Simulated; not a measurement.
Bulk modulus B0 (GPa) of 21 oxides, computed with PBE (plane waves, PAW) and with r²SCAN (PAW). The set holds measured phases with no doubt noted on the run or the magnetic state but for the caveats below. 10 more of the class have both values but aren't in it, for one of these reasons: built or high-temperature cells, doubts on the run or the magnetic state, unlike cells, values of zero, layered or molecular crystals, database compounds that came out metallic. Solids without a value at one level (not run, failed, or a magnetic order lost), or held back for tests, aren't counted.

All rows, in order of the shift (worked out from unrounded values):

| solid | PBE | r²SCAN | shift (%) |
|---|---|---|---|
| SiO2 (P4₁2₁2, No. 92) | 15.6 | 14.5 | -7.2 |
| A-type hexagonal La2O3 | 109 | 116 | +6.7 |
| cubic perovskite BaZrO3 | 150 | 163 | +9.2 |
| anatase TiO2 (metastable phase) | 173 | 190 | +9.7 |
| rutile CrO2 | 230 | 253 | +9.9 |
| cubic perovskite BaHfO3 | 155 | 171 | +10.0 |
| rock-salt SrO | 84.6 | 93.6 | +10.6 |
| rock-salt CaO | 105 | 117 | +11.0 |
| cubic perovskite KTaO3 | 188 | 209 | +11.2 |
| corundum (α-Al2O3) | 230 | 256 | +11.4 |
| rock-salt MgO | 149 | 167 | +11.8 |
| antiferromagnetic (type II) rock-salt NiO | 193 | 217 | +12.4 |
| corundum Cr2O3 | 206 | 234 | +13.5 |
| rutile TiO2 | 202 | 229 | +13.7 |
| wurtzite ZnO | 129 | 150 | +16.1 |
| stishovite (SiO2) | 258 | 302 | +16.9 |
| corundum Ga2O3 (metastable phase) | 199 | 234 | +17.8 |
| α-quartz (SiO2) | 31.7 | 37.8 | +19.2 |
| rutile SnO2 | 167 | 203 | +21 |
| hematite (α-Fe2O3) | 170 | 210 | +24 |
| rutile PbO2 | 106 | 134 | +26 |

The shift from PBE to r²SCAN has a median of +11.8 %, and eight in ten lie between +9.2 % and +21 %; r²SCAN is the larger in 20 of 21. Each level is at its own cell, so the shift holds the change of volume too.

The program's runs of these crystals have no spin polarisation, but for corundum Cr2O3, antiferromagnetic (type II) rock-salt NiO, rutile CrO2, hematite (α-Fe2O3).

Density-functional runs with spin start from opposed moments for corundum Cr2O3, opposed moments for antiferromagnetic (type II) rock-salt NiO, parallel moments for rutile CrO2, opposed moments for hematite (α-Fe2O3).

Spin–orbit coupling is left out, also for the solids with elements from indium on (rutile SnO2, A-type hexagonal La2O3, cubic perovskite BaZrO3, cubic perovskite KTaO3, cubic perovskite BaHfO3, rutile PbO2); its size isn't shown.

Each level is taken at its own relaxed cell. The program's density-functional and Hartree–Fock values are scalar-relativistic unless marked +SOC, with PAW data made under PBE.

The program is an electronic-structure code.
